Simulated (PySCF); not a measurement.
Match each property card to its molecule.

Structures:
1. `COc1cpccn1`
2. `C([Si](C=C)([CH][CH2+])C=C)=C` [radical]
3. `N#Cc1cc(C#N)c(cc1C#N)C#N` [SMILES of the parent framework; charge -1 and doublet state]
4. `[BH2-]1OC=C(C2CC2)C=[O+]1`
5. `CCOP1(=O)OCCO1`
6. `C[S+](C)[B-](Br)(Br)Br`

Card P (geometry GFN2-xTB):
* Rotational constants A, B, C: 4.153, 1.283, 0.986 GHz
* Static isotropic polarisability (wB97X-D/def2-SVPD): 92.9 au
* Lowest triplet excitation (Tamm–Dancoff) (TDA wB97X-D/def2-SVPD): 3.54 eV
* Dipole moment (wB97X-D/def2-SVPD): 0.89 D
* Strongest line among the 8 lowest singlet transitions (TDDFT wB97X-D/def2-SVPD): S6 at 6.26 eV (198 nm, f = 0.590)

Card Q (geometry PBE0-D3(BJ)/def2-SVP):
- Rotational constants A, B, C: 1.476, 1.122, 0.949 GHz
- Isotropic g value (unrestricted B3LYP/IGLO-III on C Si, pcH-1 on H, mean-field spin–orbit): 2.00309
- Point group: C1
- Largest isotropic hyperfine couplings (means over sets of like nuclei) (unrestricted B3LYP/IGLO-III on C Si, pcH-1 on H, mean-field spin–orbit): 13C +48.4 (×3), 1H +15.9 (×3), 29Si +14.3, 13C +11.3 (×3), 1H +8.4 (×3) MHz

Card R (geometry PBE0-D3(BJ)/def2-SVP):
- Rotational constants A, B, C: 2.993, 0.969, 0.958 GHz
- Static isotropic polarisability (CAM-B3LYP/def2-SVPD): 79.8 au
- Point group: C1
- Dipole moment (CAM-B3LYP/def2-SVPD): 3.80 D
- Isotropic shieldings of nuclei other than C and H, by class (GIAO PBE0/pcSseg-1): 190 (1 O), 218 (1 O), 238 (2 O), 296 (1 P) ppm
- Strongest line among the 10 lowest singlet transitions (TDDFT CAM-B3LYP/def2-SVPD): S9 at 9.27 eV (134 nm, f = 0.066)

Card S (geometry PBE0-D3(BJ)/def2-SVP):
- Rotational constants A, B, C: 0.599, 0.591, 0.508 GHz
- Static isotropic polarisability (CAM-B3LYP/def2-SVPD): 123.7 au
- Point group: Cs
- Lowest singlet excitation (TDDFT CAM-B3LYP/def2-SVPD): 6.65 eV (187 nm, f = 0.004)
- HOMO energy (CAM-B3LYP/def2-SVPD): -8.74 eV
- Strongest line among the 6 lowest singlet transitions (TDDFT CAM-B3LYP/def2-SVPD): S2 at 6.80 eV (182 nm, f = 0.020)
- Dipole moment (CAM-B3LYP/def2-SVPD): 6.29 D

Card T (geometry PBE0-D3(BJ)/def2-SVP):
- Rotational constants A, B, C: 4.061, 1.064, 0.910 GHz
- Static isotropic polarisability (CAM-B3LYP/def2-SVPD): 90.9 au
- Dipole moment (CAM-B3LYP/def2-SVPD): 5.23 D
- Lowest singlet excitation (TDDFT CAM-B3LYP/def2-SVPD): 3.35 eV (370 nm, f = 0.039)
- 13C chemical shifts (computed TMS as zero) by class (GIAO PBE0/pcSseg-1): 185.1 (1 C), 181.5 (1 C), 113.4 (1 C), 9.1 (2 C), 8.8 (1 C) ppm
- Isotropic shieldings of nuclei other than C and H, by class (GIAO PBE0/pcSseg-1): 96 (1 B), 56 (1 O), 58 (1 O) ppm
- HOMO energy (CAM-B3LYP/def2-SVPD): -7.76 eV

Card U (geometry PBE0-D3(BJ)/def2-SVP):
- Rotational constants A, B, C: 1.154, 0.503, 0.350 GHz
- Largest isotropic hyperfine couplings (means over sets of like nuclei) (unrestricted B3LYP/IGLO-III on C N, pcH-1 on H): 13C -20.0 (×2), 13C -18.1 (×4), 13C +13.3 (×4), 1H +4.2 (×2), 14N +3.1 (×4) MHz
- Isotropic g value (unrestricted B3LYP/IGLO-III on C N, pcH-1 on H, mean-field spin–orbit): 2.00274
- Point group: D2h

Each SMILES stands for a single optimised conformer of the isolated species, non-relativistic unless stated; the electronic structure was computed with PySCF and density fitting. Hyperfine couplings of like nuclei are means over topologically equivalent atoms, whose single values can differ widely in one geometry; on GFN2-xTB geometries they can lie far from the values at a DFT minimum. NMR classes are plain means over equivalent atoms (diastereotopic ones count apart unless rotation or inversion swaps them), as if these changed places fast.

Problem. Which card belongs to which structure?

Solution. P = 1, Q = 2, R = 5, S = 6, T = 4, U = 3. What ties each card to its structure:
- 1 (card P), C5H6NOP, monoisotopic mass 127.0 u, 8 heavy atoms: an asymmetric top with C = 0.986 GHz, the highest such constant on the cards; polarisability 92.9 au for 66 electrons; dipole 0.89 D.
- 2 (card Q), [C8H12Si]+, monoisotopic mass 136.1 u, 9 heavy atoms: an asymmetric top with C = 0.949 GHz; an open shell with its largest isotropic coupling to 13C.
- 3 (card U), [C10H2N4]-, monoisotopic mass 178.0 u, 14 heavy atoms: point group D2h; an asymmetric top with C = 0.350 GHz, the lowest such constant on the cards; an open shell with its largest isotropic coupling to 13C.
- 4 (card T), C6H9BO2, monoisotopic mass 124.1 u, 9 heavy atoms: 6 C in 5 classes; the least shielded carbon (185.1 ppm) is a vinylic carbon bearing oxygen; an asymmetric top with C = 0.910 GHz; polarisability 90.9 au for 66 electrons; dipole 5.23 D.
- 5 (card R), C4H9O4P, monoisotopic mass 152.0 u, 9 heavy atoms: an asymmetric top with C = 0.958 GHz; polarisability 79.8 au for 80 electrons; dipole 3.80 D.
- 6 (card S), C2H6BBr3S, monoisotopic mass 309.8 u, 7 heavy atoms: an asymmetric top with C = 0.508 GHz; polarisability 123.7 au for 144 electrons; dipole 6.29 D.

Run times: 13 timed runs behind this (inputs of 13 to 21 atoms) needed 32 s to 8.7 min of wall time each (median 3.5 min), on one thread of various Arm Neoverse and Intel Xeon processors (where recorded). Of these: PBE0/pcSseg-1 NMR shielding (2 runs, 18 atoms), 32 s to 2.1 min each; TDDFT wB97X-D/def2-SVPD (14 atoms), 1.9 min; PBE0-D3(BJ)/def2-SVP geometry optimisation (5 runs, 13 to 21 atoms), 2.3 to 4.4 min each; TDDFT CAM-B3LYP/def2-SVPD (3 runs, 13 to 18 atoms), 1.9 to 8.7 min each. This isn't a like-for-like benchmark. Some hosts were shared with other jobs, which can slow a run.
